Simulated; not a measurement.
Born–Oppenheimer molecular dynamics of C2H4N (7 atoms, charge 0, multiplicity 2). It starts from a rough guess of a transition structure, not a stationary point.

The calculation used an electronic-structure code, UKS PBE0-D4/def2-SVP.

- ensemble: NVE (velocity Verlet)
- time step: 0.5 fs
- steps asked: 150
- starting velocities drawn for: 100 K
- seed: 797229

Frames 2.5 fs apart, positions in Å, forces in eV/Å.

Velocities at 5.0 fs (Å/ps):

```
H -75.38 -17.62 -39.97
C 6.54 2.94 2.86
C 5.64 0.93 2.98
N -2.47 -0.32 -1.20
H -10.26 -17.48 1.28
H -17.05 -2.12 -5.58
H -8.07 -4.46 -8.56
```

```xyz
7
Properties=species:S:1:pos:R:3:forces:R:3 time_fs=5.0 energy_less_start_eV=-0.451 T=792
H -0.480 -0.123 -0.294 -0.82 -0.54 -0.38
C 0.919 0.298 0.464 1.18 0.23 0.59
C -1.462 -0.500 -0.756 -2.55 -0.31 -1.19
N -2.508 -0.779 -1.235 2.77 0.61 1.27
H 1.123 -0.598 1.095 -0.28 0.54 -0.39
H 0.525 1.206 0.974 0.21 -0.53 -0.37
H 1.588 0.426 -0.417 -0.52 0.01 0.47
7
Properties=species:S:1:pos:R:3:forces:R:3 time_fs=7.5 energy_less_start_eV=-0.144 T=328
H -0.637 -0.161 -0.379 5.47 1.95 2.50
C 0.939 0.305 0.473 0.98 -0.39 0.90
C -1.461 -0.501 -0.755 -9.34 -2.84 -4.34
N -2.507 -0.778 -1.235 3.16 0.63 1.47
H 1.089 -0.621 1.084 -0.21 0.73 -0.46
H 0.488 1.186 0.950 0.09 -0.16 -0.14
H 1.555 0.416 -0.426 -0.15 0.08 0.07
7
Properties=species:S:1:pos:R:3:forces:R:3 time_fs=10.0 energy_less_start_eV=-0.552 T=943
H -0.556 -0.120 -0.356 -0.14 -0.36 -0.01
C 0.963 0.311 0.487 0.33 0.02 0.27
C -1.496 -0.512 -0.770 2.65 1.16 1.09
N -2.495 -0.775 -1.230 -3.08 -1.03 -1.38
H 1.043 -0.606 1.049 0.06 -0.37 0.28
H 0.456 1.158 0.918 -0.15 0.45 0.22
H 1.513 0.411 -0.432 0.34 0.13 -0.48
7
Properties=species:S:1:pos:R:3:forces:R:3 time_fs=12.5 energy_less_start_eV=-0.121 T=290
H -0.451 -0.086 -0.318 -2.61 -1.33 -1.05
C 0.989 0.317 0.501 -0.18 0.68 -0.52
C -1.521 -0.519 -0.782 9.49 3.25 4.15
N -2.495 -0.777 -1.230 -7.25 -2.11 -3.28
H 1.000 -0.610 1.029 0.19 -0.77 0.52
H 0.418 1.153 0.897 0.12 0.23 0.18
H 1.488 0.413 -0.461 0.24 0.05 0.00
7
Properties=species:S:1:pos:R:3:forces:R:3 time_fs=15.0 energy_less_start_eV=-0.497 T=863
H -0.490 -0.127 -0.338 -1.83 -0.88 -0.73
C 1.014 0.326 0.513 -0.22 0.04 -0.10
C -1.505 -0.511 -0.775 1.66 0.91 0.57
N -2.523 -0.786 -1.242 -0.30 -0.22 -0.09
H 0.969 -0.650 1.034 0.24 0.52 -0.22
H 0.388 1.159 0.886 0.48 -0.30 -0.03
H 1.476 0.418 -0.489 -0.03 -0.07 0.60
7
Properties=species:S:1:pos:R:3:forces:R:3 time_fs=17.5 energy_less_start_eV=-0.179 T=378
H -0.610 -0.210 -0.389 3.95 1.21 1.76
C 1.038 0.335 0.525 -0.21 -0.47 0.33
C -1.482 -0.499 -0.767 -10.17 -2.91 -4.68
N -2.552 -0.797 -1.255 5.72 1.52 2.65
H 0.951 -0.664 1.029 0.28 0.94 -0.44
H 0.384 1.151 0.875 0.36 -0.19 0.03
H 1.465 0.419 -0.485 0.07 -0.09 0.36
7
Properties=species:S:1:pos:R:3:forces:R:3 time_fs=20.0 energy_less_start_eV=-0.467 T=813
H -0.553 -0.242 -0.360 0.61 0.20 0.29
C 1.061 0.342 0.539 -0.17 -0.01 0.04
C -1.502 -0.499 -0.778 -5.55 -1.65 -2.60
N -2.559 -0.801 -1.258 4.50 1.31 2.07
H 0.951 -0.631 1.002 0.23 -0.24 0.22
H 0.400 1.134 0.866 -0.03 0.39 0.30
H 1.460 0.415 -0.463 0.41 0.01 -0.31
7
Properties=species:S:1:pos:R:3:forces:R:3 time_fs=22.5 energy_less_start_eV=-0.281 T=533
H -0.447 -0.256 -0.308 -3.08 -0.57 -1.36
C 1.083 0.350 0.552 -0.31 0.58 -0.66
C -1.548 -0.507 -0.802 5.21 1.10 2.27
N -2.549 -0.801 -1.253 -2.42 -0.61 -1.08
H 0.964 -0.611 0.988 0.18 -1.06 0.70
H 0.417 1.137 0.873 0.00 0.45 0.33
H 1.477 0.411 -0.454 0.44 0.10 -0.22
7
Properties=species:S:1:pos:R:3:forces:R:3 time_fs=25.0 energy_less_start_eV=-0.331 T=611
H -0.508 -0.300 -0.330 -2.54 -0.31 -1.16
C 1.103 0.359 0.562 -0.45 -0.28 -0.40
C -1.571 -0.511 -0.815 8.41 1.91 3.76
N -2.549 -0.803 -1.252 -6.13 -1.67 -2.74
H 0.988 -0.641 1.009 0.24 0.33 0.08
H 0.435 1.165 0.899 0.37 -0.10 0.06
H 1.519 0.413 -0.457 0.10 0.11 0.39
7
Properties=species:S:1:pos:R:3:forces:R:3 time_fs=27.5 energy_less_start_eV=-0.358 T=649
H -0.685 -0.356 -0.405 4.93 1.12 2.26
C 1.122 0.367 0.571 -0.30 -0.84 0.08
C -1.560 -0.507 -0.813 -4.42 -1.18 -2.03
N -2.571 -0.811 -1.261 -0.76 -0.01 -0.37
H 1.026 -0.655 1.036 0.19 1.11 -0.31
H 0.473 1.188 0.929 0.41 -0.31 -0.08
H 1.567 0.421 -0.439 -0.06 0.11 0.45
7
Properties=species:S:1:pos:R:3:forces:R:3 time_fs=30.0 energy_less_start_eV=-0.624 T=1051
H -0.632 -0.357 -0.374 1.63 0.54 0.72
C 1.139 0.372 0.580 -0.09 -0.30 -0.02
C -1.563 -0.507 -0.818 -3.79 -1.39 -1.64
N -2.598 -0.819 -1.272 1.94 0.80 0.80
H 1.075 -0.613 1.050 0.08 0.10 0.14
H 0.534 1.196 0.956 0.08 0.09 0.07
H 1.614 0.436 -0.397 0.15 0.16 -0.08
7
Properties=species:S:1:pos:R:3:forces:R:3 time_fs=32.5 energy_less_start_eV=-0.312 T=583
H -0.465 -0.323 -0.293 -3.22 -0.27 -1.59
C 1.155 0.375 0.588 -0.19 0.49 -0.61
C -1.585 -0.513 -0.831 1.97 -0.22 1.08
N -2.617 -0.825 -1.280 1.18 0.53 0.47
H 1.130 -0.566 1.073 0.09 -1.09 0.74
H 0.600 1.209 0.988 -0.12 0.41 0.22
H 1.669 0.461 -0.358 0.29 0.15 -0.31
```

Of the whole run (75 fs, mean temperature of the second half 755 K): The conserved energy stayed within 1.4 meV per atom of its start (net change 0.13 meV per atom), so the integration is sound. The system heated up, since it started high on the potential surface and ran downhill. A run of 0.075 ps of so small a system gives no equilibrium averages.

Run time: 4 min on 1 CPU thread of a shared host.
